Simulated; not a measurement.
Atom: arsenic atom, As (charge 0, quartet).

Wanted: electron affinity (to the triplet state of charge -1; a negative value means that the extra electron is unbound and the number depends on the basis; each state is the SCF solution reached for its spin), in eV. Valence correlation only, unless marked. UHF or UKS for open shells. Spin-orbit coupling is left out. The frozen core is the preceding noble-gas configuration, with the filled d and f shells of earlier blocks. Non-relativistic. Anions need diffuse functions: aug- sets have them; def2-D sets add few. CBS marks a two-point X^-3 extrapolation of the correlation energy; Hartree-Fock from the larger set.

```
level                                 program  electron affinity (eV)  minus last row
------------------------------------  -------  ----------------------  --------------
HF/def2-SVPD                          unnamed                   -1.00           -1.78
HF/def2-QZVPPD                        unnamed                   -0.37           -1.15
SVWN5/def2-TZVPD                      unnamed                    0.53           -0.25
PBE/def2-TZVPD                        unnamed                    0.32           -0.46
B3LYP/def2-TZVPD                      unnamed                    0.45           -0.33
PBE0/def2-TZVPD                       unnamed                    0.32           -0.46
BHLYP/def2-TZVPD                      unnamed                    0.28           -0.50
wB97X-V/def2-TZVPD                    unnamed                    0.45           -0.33
wB97X/def2-TZVPD                      unnamed                    0.52           -0.26
B2PLYP/def2-TZVPD                     unnamed                    0.24           -0.54
MP2/aug-cc-pVDZ                       unnamed                    0.29           -0.49
MP2/def2-SVPD                         unnamed                   -0.55           -1.33
MP2/CBS(aug-cc-pVTZ,aug-cc-pVQZ)      unnamed                    0.62           -0.16
SCS-MP2/aug-cc-pVQZ                   unnamed                    0.64           -0.14
CCSD/aug-cc-pVDZ                      unnamed                    0.34           -0.44
CCSD/def2-SVPD                        unnamed                   -0.50           -1.28
CCSD/def2-TZVPPD                      unnamed                    0.04           -0.74
CCSD(T)/aug-cc-pVDZ                   unnamed                    0.39           -0.39
CCSD(T)/def2-SVPD                     unnamed                   -0.48           -1.26
CCSD(T)/def2-QZVPPD                   unnamed                    0.55           -0.23
CCSD(T)/CBS(aug-cc-pVTZ,aug-cc-pVQZ)  unnamed                    0.78            0.00
```

The program is a code for electronic structure.
